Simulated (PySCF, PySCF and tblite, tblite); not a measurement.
# C₆H₈: a path driven as a shift of bonds, and NMR exchange, part 2 of 2

PySCF and tblite. Atoms count from 0.

## Step 9: Shieldings, start: BP86/pcSseg-1

Job settings and geometry (Å):

```
{"job": {"kind": "nmr", "xc": "BP86", "basis": "pcSseg-1", "pop": false}, "charge": 0, "multiplicity": 1}
C     -2.699207    -1.108500     0.140261
C     -1.308621    -0.617345    -0.079653
C     -0.601798    -0.607199    -1.233663
C      0.752357    -0.023264    -0.990332
C      0.733587     0.304864     0.468724
C     -0.464601    -0.044667     0.979872
H     -3.351863    -0.300681     0.510937
H     -2.722836    -1.908251     0.898983
H     -3.138630    -1.503718    -0.786277
H     -0.950693    -0.966176    -2.203364
H      0.938905     0.873838    -1.610816
H      1.564794    -0.731305    -1.241923
H      1.568288     0.754289     1.008463
H     -0.780383     0.071214     2.019338
```

The program printed:

```text
coarse grid: 11480 points
cycle   1  E = -233.2536212173  dE =  5.741e-01  |g| = 5.516e-01  |ddm| = 3.444e+00
cycle   2  E = -233.1527061324  dE =  1.009e-01  |g| = 8.244e-01  |ddm| = 1.356e+00
cycle   3  E = -233.3389138341  dE = -1.862e-01  |g| = 8.160e-02  |ddm| = 9.483e-01
cycle   4  E = -233.3397737630  dE = -8.599e-04  |g| = 5.828e-02  |ddm| = 1.363e-01
cycle   5  E = -233.3406449179  dE = -8.712e-04  |g| = 1.385e-02  |ddm| = 5.765e-02
cycle   6  E = -233.3406884736  dE = -4.356e-05  |g| = 4.734e-03  |ddm| = 1.398e-02
cycle   7  E = -233.3406938915  dE = -5.418e-06  |g| = 5.442e-04  |ddm| = 4.273e-03
final grid: 110224 points
cycle   8  E = -233.3907031544  dE = -4.104e-05  |g| = 4.284e-03  |ddm| = 3.951e-02
cycle   9  E = -233.3906938876  dE =  9.267e-06  |g| = 7.080e-03  |ddm| = 1.139e-02
cycle  10  E = -233.3907072028  dE = -1.332e-05  |g| = 1.658e-03  |ddm| = 7.744e-03
cycle  11  E = -233.3907080501  dE = -8.474e-07  |g| = 1.949e-04  |ddm| = 1.678e-03
cycle  12  E = -233.3907080591  dE = -8.946e-09  |g| = 6.924e-05  |ddm| = 2.305e-04
cycle  13  E = -233.3907080601  dE = -1.059e-09  |g| = 1.888e-05  |ddm| = 7.104e-05
cycle  14  E = -233.3907080602  dE = -6.162e-11  |g| = 1.068e-05  |ddm| = 2.504e-05
converged SCF energy = -233.3907080602

GIAO shielding tensors (ppm)
atom      isotropic    diamagn.    paramagn.     s11        s22        s33       span
  0 C      161.587     243.703     -82.117    149.254    153.754    181.751     32.497
  1 C       30.623     261.731    -231.109    -67.968     27.578    132.258    200.226
  2 C       47.346     253.560    -206.214    -46.362     53.898    134.503    180.865
  3 C      133.782     250.327    -116.545    122.887    132.482    145.978     23.091
  4 C       40.376     254.155    -213.780    -61.142     38.124    144.144    205.286
  5 C       38.258     252.364    -214.106    -59.460     44.615    129.618    189.077
  6 H       29.148      27.085       2.063     25.436     27.207     34.802      9.365
  7 H       29.152      26.903       2.250     25.412     27.256     34.789      9.378
  8 H       29.176      27.218       1.959     24.893     28.678     33.959      9.066
  9 H       25.158      32.526      -7.368     23.986     24.478     27.009      3.024
 10 H       28.183      29.091      -0.908     24.049     26.383     34.118     10.069
 11 H       28.181      28.902      -0.720     24.046     26.382     34.116     10.071
 12 H       24.740      31.599      -6.859     23.869     24.615     25.737      1.868
 13 H       24.716      32.782      -8.066     23.484     23.648     27.016      3.532
```

Run time: 19 s. Hardware: 1 thread of Arm Neoverse V1, shared host; peak memory 0.59 GiB.

Key values: HOMO -5.25 eV, LUMO -1.38 eV; dipole 0.20 D.

## Step 10: Shieldings, saddle of leg 1: BP86/pcSseg-1

Job settings and geometry (Å):

```
{"job": {"kind": "nmr", "xc": "BP86", "basis": "pcSseg-1", "pop": false}, "charge": 0, "multiplicity": 1}
C     -1.953375    -0.653669     0.283568
C     -0.519690    -0.265349     0.103021
C      0.199578    -0.341137    -1.100789
C      1.484419     0.194736    -0.898195
C      1.546796     0.622552     0.517484
C      0.295922     0.319433     1.085441
H     -2.630758     0.189971     0.069985
H     -2.152684    -0.978378     1.315424
H     -2.233228    -1.475549    -0.391828
H     -0.183325    -0.713774    -2.051016
H      1.350026     1.431880    -0.491950
H      2.340925     0.171263    -1.571787
H      2.455149     0.954389     1.020172
H      0.000246     0.543633     2.110470
```

The program printed:

```text
coarse grid: 11480 points
cycle   1  E = -233.2018256852  dE =  7.082e-01  |g| = 5.848e-01  |ddm| = 3.462e+00
cycle   2  E = -233.0295392629  dE =  1.723e-01  |g| = 9.697e-01  |ddm| = 1.807e+00
cycle   3  E = -233.2921478971  dE = -2.626e-01  |g| = 1.842e-01  |ddm| = 1.389e+00
cycle   4  E = -233.3012800283  dE = -9.132e-03  |g| = 4.086e-02  |ddm| = 2.342e-01
cycle   5  E = -233.3016834206  dE = -4.034e-04  |g| = 1.119e-02  |ddm| = 5.708e-02
cycle   6  E = -233.3017079728  dE = -2.455e-05  |g| = 4.629e-03  |ddm| = 1.348e-02
cycle   7  E = -233.3017126691  dE = -4.696e-06  |g| = 3.568e-04  |ddm| = 3.821e-03
final grid: 110224 points
cycle   8  E = -233.3502006668  dE = -6.078e-05  |g| = 4.665e-03  |ddm| = 4.423e-02
cycle   9  E = -233.3501925112  dE =  8.156e-06  |g| = 7.157e-03  |ddm| = 1.320e-02
cycle  10  E = -233.3502060840  dE = -1.357e-05  |g| = 1.387e-03  |ddm| = 8.305e-03
cycle  11  E = -233.3502066409  dE = -5.569e-07  |g| = 3.100e-04  |ddm| = 2.041e-03
cycle  12  E = -233.3502066644  dE = -2.344e-08  |g| = 8.068e-05  |ddm| = 3.518e-04
cycle  13  E = -233.3502066402  dE =  2.417e-08  |g| = 1.938e-05  |ddm| = 1.327e-04
cycle  14  E = -233.3502066403  dE = -7.981e-11  |g| = 7.936e-06  |ddm| = 2.654e-05
converged SCF energy = -233.3502066403

GIAO shielding tensors (ppm)
atom      isotropic    diamagn.    paramagn.     s11        s22        s33       span
  0 C      162.209     244.681     -82.473    151.134    151.425    184.066     32.932
  1 C       30.695     258.422    -227.727    -53.617     -1.109    146.811    200.428
  2 C       60.593     249.964    -189.371    -13.869     47.592    148.056    161.926
  3 C       91.923     254.855    -162.932     25.223    102.620    147.925    122.702
  4 C       91.930     254.853    -162.922     25.241    102.676    147.873    122.632
  5 C       60.617     249.959    -189.342    -13.889     47.459    148.281    162.170
  6 H       28.997      27.730       1.267     25.766     26.150     35.075      9.309
  7 H       28.949      28.115       0.835     24.234     28.353     34.260     10.027
  8 H       28.960      28.137       0.822     24.238     28.385     34.255     10.017
  9 H       24.954      32.254      -7.300     22.343     25.531     26.988      4.645
 10 H       26.227      26.208       0.019     14.970     23.798     39.913     24.944
 11 H       25.707      30.447      -4.740     22.504     25.654     28.963      6.459
 12 H       25.705      30.445      -4.740     22.501     25.654     28.960      6.458
 13 H       24.952      32.254      -7.302     22.336     25.525     26.995      4.658
```

Wall time 19 s (1 thread of Arm Neoverse V1, shared host); peak memory 0.58 GiB.

Key values: HOMO -5.41 eV, LUMO -0.22 eV; dipole 1.01 D.

## Step 11: The path in numbers

Job settings and geometry (Å):

```
{"job": {"smiles": "CC1=CCC=C1", "charge": 0, "mult": 1, "motion": "shift", "what": "ring whizzing, 1,2-shift on cyclopentadiene", "atoms": [10, 3, 4], "drives": [{"terms": [["d", [10, 3], 1], ["d", [10, 4], -1]], "neg": true, "n": 14}], "study": "path", "level": {"kind": "nmr", "xc": "BP86", "basis": "pcSseg-1"}, "fields": [60, 250, 500], "first": 3, "seed": 853, "refine": {"xc": "PBE0", "basis": "def2-SVP"}, "kind": "path"}, "charge": 0, "multiplicity": 1}
C     -2.692444    -1.104396     0.146990
C     -1.303824    -0.615972    -0.082273
C     -0.603408    -0.606920    -1.226870
C      0.751506    -0.024487    -0.991125
C      0.715456     0.298119     0.466499
C     -0.473978    -0.049354     0.970088
H     -3.321245    -0.294899     0.517464
H     -2.695449    -1.897389     0.894679
H     -3.122796    -1.489228    -0.774339
H     -0.929651    -0.956090    -2.189581
H      0.924571     0.866551    -1.598998
H      1.547846    -0.733243    -1.229831
H      1.543712     0.741628     0.988514
H     -0.800997     0.058779     1.989333
```

The program printed:

```text
stationary points (kcal/mol above the start)
  n  kind          group   xTB      DFT    lowest mode
  0  minimum      Cs       0.00     0.00     109.1
  1  saddle       Cs      28.63    25.72   -1197.7
  2  minimum      Cs       0.00     0.00     108.8

GFN2-xTB energies: T/K, barrier G, reaction G (kcal/mol), k forward, k back (1/s)
 150.00    26.15    -0.00   4.89e-26   4.87e-26
 200.00    26.18    -0.00   2.08e-16   2.07e-16
 250.00    26.22    -0.00   1.26e-10   1.26e-10
 298.15    26.27    -0.00   6.91e-07   6.89e-07
 350.00    26.34    -0.00   0.000522   0.000521
 400.00    26.42    -0.00     0.0614     0.0612
 500.00    26.61    -0.00       48.8       48.8

PBE0-D3(BJ)/def2-SVP energies: T/K, barrier G, reaction G (kcal/mol), k forward, k back (1/s)
 150.00    22.75    -0.00   4.45e-21   4.42e-21
 200.00    22.77    -0.00   1.09e-12   1.08e-12
 250.00    22.81    -0.00   1.19e-07   1.19e-07
 298.15    22.86    -0.00   0.000216   0.000215
 350.00    22.94    -0.00     0.0696     0.0695
 400.00    23.02    -0.00       4.44       4.43
 500.00    23.20    -0.00    1.5e+03    1.5e+03

BP86/pcSseg-1 + D3(BJ) energies: T/K, barrier G, reaction G (kcal/mol), k forward, k back (1/s)
 150.00    23.24    -0.00   8.72e-22   8.68e-22
 200.00    23.26    -0.00   3.21e-13   3.19e-13
 250.00    23.30    -0.00   4.48e-08   4.47e-08
 298.15    23.35    -0.00   9.52e-05   9.49e-05
 350.00    23.42    -0.00     0.0346     0.0346
 400.00    23.50    -0.00       2.41        2.4
 500.00    23.69    -0.00        921        919
```

Barriers by level (kcal/mol; entropies in cal/(mol K)). Zero-point and thermal terms come from xTB in every row. ΔG‡ leaves symmetry out; the rate counts equivalent paths (a factor of 2); effective ΔG‡, where given, is the barrier that would give that rate by Eyring's equation alone:

```
                 level    ΔE‡  with zero-point    ΔH‡   ΔS‡  ΔG‡ (298 K)  ΔE of reaction  k at 298 K (1/s)  effective ΔG‡
              GFN2-xTB  28.63            26.19  26.05  -0.7        26.27            0.00           6.9e-07          25.86
  PBE0-D3(BJ)/def2-SVP  25.23            22.79  22.65  -0.7        22.86            0.00           0.00022          22.45
BP86/pcSseg-1 + D3(BJ)  25.72            23.27  23.13  -0.7        23.35            0.00           9.5e-05          22.94
```

Sites that the driver pairs across this motion, and where their lines would merge (no couplings; faster rotations or exchange between molecules can average them sooner):

```
 nucleus       sites: shielding (ppm)  proton frequency (MHz)  spread (Hz)  coalescence (K)  lines at 298 K
$^{13}$C          C3: 133.8; C4: 40.4                      60         1410              527               2
$^{13}$C          C3: 133.8; C4: 40.4                     250         5873              563               2
$^{13}$C          C3: 133.8; C4: 40.4                     500        11746              582               2
 $^{1}$H  H10, H11: 28.18; H12: 24.74                      60          206              484               2
 $^{1}$H  H10, H11: 28.18; H12: 24.74                     250          861              514               2
 $^{1}$H  H10, H11: 28.18; H12: 24.74                     500         1721              530               2
$^{13}$C           C2: 47.3; C5: 38.3                      60          137              478               2
$^{13}$C           C2: 47.3; C5: 38.3                     250          571              507               2
$^{13}$C           C2: 47.3; C5: 38.3                     500         1143              522               2
 $^{1}$H        H9: 25.16; H13: 24.72                      60           26              448               2
 $^{1}$H        H9: 25.16; H13: 24.72                     250          110              474               2
 $^{1}$H        H9: 25.16; H13: 24.72                     500          221              487               2
```

## Step 12: Summary of results

The summary covers parts 1 to 2.

| quantity | value |
| --- | --- |
| barrier (BP86/pcSseg-1 + D3(BJ)) | ΔE‡ 25.7, ΔG‡(298 K) 23.4 kcal/mol |
| barrier (GFN2-xTB) | ΔE‡ 28.6 kcal/mol |
| rate at 298 K | 9.5e-05 s⁻¹ |
| end of the path | the start, renumbered or mirrored |
| coalescence of $^{13}$C C3 | 582 K at 500 MHz |

The barrier is 25.7 kcal/mol at the DFT level (xTB: 28.6); with thermal terms and the count of paths the DFT value gives a rate of 9.5e-05 s⁻¹ at 298 K. An error of 1.4 kcal/mol changes that rate tenfold. The $^{13}$C lines of C3 and its partners, 11746 Hz apart at 500 MHz, merge at 582 K, so by this path alone the exchange at 298 K is slow for them; other paths were not followed. The moving atom is hydrogen and the barrier is narrow, so tunnelling, which is left out, should speed the exchange.
